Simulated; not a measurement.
# A-type hexagonal La₂O₃: elastic constant C12 by level of theory

No measured value is used here.

| level (code) | value (GPa) | cell (Å³/atom) |
|---|---|---|
| LDA | 141 | 15.54 |
| PBE | 118 | 16.64 |
| PBEsol | 131 | 15.96 |
| r²SCAN | 127 | 16.43 |

Each level is taken at its own relaxed cell. Cutoffs differ between the levels. The program's density-functional and Hartree–Fock values are scalar-relativistic unless marked +SOC, with PAW data made under PBE.

The program is a quantum-chemistry and plane-wave code.
